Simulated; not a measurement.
Breaking the N1–H2 bond in NH2 (SMILES [NH2]) (multiplicity 2 held, fragments rigid). Energies count from the point at 1.028 Å.
Geometry at that point (charge 0, multiplicity 2):
```tsv
atom	x (Å)	y (Å)	z (Å)
N	-0.0006	0.1419	0.0000
H	-0.8040	-0.5001	0.0000
H	0.8084	-0.4930	0.0000
```

Signs of static correlation in cc-pVTZ, with CASSCF(3,3), from runs.

```tsv
R (Å)	T1 of restricted CCSD	⟨S²⟩ of UHF	largest double amplitude of restricted CCSD	weight of the CASSCF reference in MRCISD	CASSCF natural occupations
0.823	0.013	0.758	0.028	0.950	1.99 1.00 0.01
0.926	0.013	0.758	0.029	0.950	1.99 1.00 0.01
1.028	0.014	0.759	0.030	0.949	1.98 1.00 0.02
1.131	0.015	0.761	0.034	0.948	1.97 1.00 0.03
1.234	0.016	0.767	0.035	0.947	1.95 1.00 0.05
1.388	0.019	0.847	0.060	0.947	1.92 1.00 0.08
1.543	0.025	(withheld)	0.118	0.947	1.86 1.00 0.14
1.800	(withheld)	1.511	0.233	0.948	1.72 1.00 0.28
2.057	0.085	1.654	0.330	0.949	1.54 1.00 0.46
2.365	0.200	1.723	0.290	0.950	1.34 1.00 0.66
2.777	0.312	1.753	0.110	0.951	1.18 1.00 0.82
3.291	0.363	1.763	0.058	0.951	1.08 1.00 0.92
```

Problem. Fill in the missing entries.

Solution. 
- 1.543, ⟨S²⟩ of UHF: 1.163
- 1.800, T1 of restricted CCSD: 0.042

Doubts at one or more of the structures used: a restricted determinant that unrestricted orbitals would lower (RO-CCSD(T)/cc-pVTZ); other coupled-cluster roots lie near (RO-CCSD(T)/cc-pVTZ); T1 above 0.05 (RO-CCSD(T)/cc-pVTZ, U-CCSD(T)/cc-pVTZ); a spin-contaminated determinant (U-CCSD(T)/cc-pVTZ).
